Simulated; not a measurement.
Elastic constant C44 (GPa) of 37 elemental metals, computed with LDA (PAW) and with PBEsol (plane waves, PAW). The set holds measured phases with no doubt noted on the run or the magnetic state but for the caveats below. 6 more of the class have both values but aren't in it, for one of these reasons: built or high-temperature cells, doubts on the run or the magnetic state, unlike cells, values of zero, layered or molecular crystals. Solids without a value at one level (not run, failed, or a magnetic order lost), or held back for tests, aren't counted.

Every twentieth of the way through the set, in order of the shift (worked out from unrounded values):

```json
[
 {"solid": "hcp Cd", "LDA": "18.5", "PBEsol": "15.9", "shift (%)": "-13.8"},
 {"solid": "bcc Cs", "LDA": "1.70", "PBEsol": "1.48", "shift (%)": "-12.7"},
 {"solid": "fcc Ag", "LDA": "61.9", "PBEsol": "55.8", "shift (%)": "-9.9"},
 {"solid": "bcc Na", "LDA": "7.24", "PBEsol": "6.54", "shift (%)": "-9.7"},
 {"solid": "bcc Rb", "LDA": "2.34", "PBEsol": "2.15", "shift (%)": "-8.2"},
 {"solid": "white tin (β-Sn)", "LDA": "25.2", "PBEsol": "23.1", "shift (%)": "-8.0"},
 {"solid": "hcp Lu", "LDA": "36.5", "PBEsol": "34.1", "shift (%)": "-6.6"},
 {"solid": "hcp Sc", "LDA": "34.3", "PBEsol": "32.2", "shift (%)": "-6.1"},
 {"solid": "fcc Pd", "LDA": "79.0", "PBEsol": "74.3", "shift (%)": "-6.0"},
 {"solid": "hcp Tl", "LDA": "9.29", "PBEsol": "8.76", "shift (%)": "-5.7"},
 {"solid": "fcc Rh", "LDA": "222", "PBEsol": "211", "shift (%)": "-4.9"},
 {"solid": "fcc Pb", "LDA": "21.1", "PBEsol": "20.2", "shift (%)": "-4.6"},
 {"solid": "fcc Ni", "LDA": "161", "PBEsol": "154", "shift (%)": "-4.5"},
 {"solid": "hcp Be", "LDA": "178", "PBEsol": "170", "shift (%)": "-4.2"},
 {"solid": "hcp Re", "LDA": "180", "PBEsol": "174", "shift (%)": "-3.7"},
 {"solid": "fcc Au", "LDA": "40.9", "PBEsol": "39.6", "shift (%)": "-3.3"},
 {"solid": "bcc Li", "LDA": "11.9", "PBEsol": "11.6", "shift (%)": "-2.4"},
 {"solid": "hcp Y", "LDA": "25.9", "PBEsol": "26.4", "shift (%)": "+1.9"},
 {"solid": "fcc Al", "LDA": "30.2", "PBEsol": "31.0", "shift (%)": "+2.7"},
 {"solid": "hcp Ti", "LDA": "36.5", "PBEsol": "43.0", "shift (%)": "+17.9"},
 {"solid": "hcp Zr", "LDA": "17.0", "PBEsol": "22.2", "shift (%)": "+30"}
]
```

The shift from LDA to PBEsol has a median of -4.9 %, and eight in ten lie between -10.0 % and +6.7 %; PBEsol is the larger in 6 of 37. Each level is at its own cell, so the shift holds the change of volume too.

The program's runs of these crystals have no spin polarisation, but for bcc Fe, hcp Co, fcc Ni.

Density-functional runs with spin start from parallel moments for bcc Fe, parallel moments for hcp Co, parallel moments for fcc Ni.

Spin–orbit coupling is left out, also for the solids with elements from indium on (fcc Pt, hcp Os, bcc Ba, white tin (β-Sn), double-hcp La, hcp Tl, fcc Ir, hcp Re, bcc Cs, hcp Hf and 3 more); its size isn't shown.

Each level is taken at its own relaxed cell. The program's density-functional and Hartree–Fock values are scalar-relativistic unless marked +SOC, with PAW data made under PBE.

The program is an electronic-structure code.
